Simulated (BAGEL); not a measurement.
# UHF/3-21G (density fitting with cc-pvqz-jkfit) run of SiCl (SMILES [Si]Cl)

What is the vertical doublet–quartet gap of SiCl at UHF/3-21G (density fitting with cc-pvqz-jkfit)? 

The calculation is run with BAGEL 1.2.2.

6 further runs of the same task are left out: 2 that didn't finish, 4 set aside as unsound or not needed.

## (1) Starting point

The species is SiCl (2 atoms), meant as a doublet with charge 0. SMILES: `[Si]Cl`. The shape is that of a PBE0-D4/def2-TZVP optimisation.

Bond lengths: Si1–Cl2 2.067 Å.

## (2) The energy at UHF/3-21G (density fitting with cc-pvqz-jkfit)

The input, job.json:

```json
{ "bagel": [

{
  "title": "molecule",
  "basis": "3-21g",
  "df_basis": "cc-pvqz-jkfit",
  "angstrom": "true",
  "geometry": [
    { "atom": "Si", "xyz": [    0.881810,   -0.293660,    0.452120 ] },
    { "atom": "Cl", "xyz": [   -0.881810,    0.293660,   -0.452120 ] }
  ]
},
{ "title": "uhf", "nopen": 1 },
{ "title": "print", "file": "orbitals.molden", "orbitals": "true" }

]}
```

Command:

```sh
$ BAGEL_NUM_THREADS=1 BAGEL job.json > job.out
```

The log of the run:

```text
* using 1 threads per process

  ===============================================================
  ===============================================================

  *** Geometry ***

  { "atom" : "Si", "xyz" : [      1.666379,     -0.554937,      0.854383 ] },
  { "atom" : "Cl", "xyz" : [     -1.666379,      0.554937,     -0.854383 ] },

  Number of auxiliary basis functions:      296

  Since a DF basis is specified, we compute 2- and 3-index integrals:
    o Being stored without compression. Storage requirement is 0.002 GB

  Number of basis functions:       26
  Number of electrons      :       31

    * METHOD: MOLECULE                             0.04

  *** Open-shell HF ***

  === Nuclear Repulsion ===
    60.9276139950

      * DIIS with orbital gradients will be used.

  === UHF iteration (3-21g) ===
      0       -744.65962538          0.02416740           0.01
      1       -744.68742453          0.01130992           0.01
      2       -744.69166786          0.00451288           0.01
      3       -744.69258434          0.00059647           0.01
      4       -744.69269320          0.00009461           0.01
      5       -744.69270118          0.00002169           0.01
      6       -744.69270282          0.00000358           0.01
      7       -744.69270310          0.00000211           0.01
      8       -744.69270327          0.00000065           0.01
      9       -744.69270329          0.00000019           0.01
     10       -744.69270329          0.00000009           0.01
     11       -744.69270329          0.00000003           0.01
     12       -744.69270329          0.00000001           0.01
     13       -744.69270329          0.00000000           0.01
    * SCF iteration converged.

    * S^2 (UHF) is 0.7547

    * Permanent dipole moment:
           (   -0.777144,     0.258804,    -0.398456) a.u.

    * METHOD: UHF                                  0.18

    * METHOD: PRINT                                0.00

  ===============================================================
```

Wall time 2.2 s (1 thread of Intel Xeon 6975P-C (Granite Rapids), shared host); peak memory 0.14 GiB.

## (3) The quartet, same level

The input, calc.json:

```json
{ "bagel": [

{
  "title": "molecule",
  "basis": "3-21g",
  "df_basis": "cc-pvqz-jkfit",
  "angstrom": "true",
  "geometry": [
    { "atom": "Si", "xyz": [    0.881810,   -0.293660,    0.452120 ] },
    { "atom": "Cl", "xyz": [   -0.881810,    0.293660,   -0.452120 ] }
  ]
},
{
  "title": "uhf",
  "nopen": 3
},
{
  "title": "print",
  "file": "orbitals.molden",
  "orbitals": "true"
}

]}
```

Command:

```sh
$ BAGEL_NUM_THREADS=1 BAGEL calc.json > calc.out
```

The log of the run:

```text
* using 1 threads per process

  ===============================================================
  ===============================================================

  *** Geometry ***

  { "atom" : "Si", "xyz" : [      1.666379,     -0.554937,      0.854383 ] },
  { "atom" : "Cl", "xyz" : [     -1.666379,      0.554937,     -0.854383 ] },

  Number of auxiliary basis functions:      296

  Since a DF basis is specified, we compute 2- and 3-index integrals:
    o Being stored without compression. Storage requirement is 0.002 GB

  Number of basis functions:       26
  Number of electrons      :       31

    * METHOD: MOLECULE                             0.07

  *** Open-shell HF ***

  === Nuclear Repulsion ===
    60.9276139950

      * DIIS with orbital gradients will be used.

  === UHF iteration (3-21g) ===
      0       -744.57649449          0.01774750           0.02
      1       -744.61208853          0.00736959           0.02
      2       -744.61676058          0.00342144           0.01
      3       -744.61802511          0.00210235           0.01
      4       -744.61899339          0.00054139           0.01
      5       -744.61915728          0.00016323           0.02
      6       -744.61918601          0.00004185           0.01
      7       -744.61918941          0.00001762           0.02
      8       -744.61919019          0.00000411           0.02
      9       -744.61919022          0.00000075           0.02
     10       -744.61919022          0.00000032           0.02
     11       -744.61919022          0.00000006           0.02
     12       -744.61919022          0.00000001           0.02
     13       -744.61919022          0.00000000           0.02
    * SCF iteration converged.

    * S^2 (UHF) is 3.7524

    * Permanent dipole moment:
           (   -1.000311,     0.333123,    -0.512878) a.u.

    * METHOD: UHF                                  0.27

    * METHOD: PRINT                                0.00

  ===============================================================
```

Run time: 2.2 s. Hardware: 1 thread of Intel Xeon 6975P-C (Granite Rapids), shared host; peak memory 0.14 GiB.

## (4) Summary of results

At UHF/3-21G (density fitting with cc-pvqz-jkfit):

| quantity | value |
| --- | --- |
| doublet: total energy | -744.69270 Eh |
| doublet: dipole moment | 2.32 D |
| doublet: ⟨S²⟩ | 0.755 |
| quartet: total energy | -744.61919 Eh |
| quartet: dipole moment | 2.98 D |
| quartet: ⟨S²⟩ | 3.752 |
| vertical energy of the quartet above the doublet | 2.000 eV |

**Reading.** At this shape the quartet lies 2.00 eV (193 kJ/mol) above the doublet.
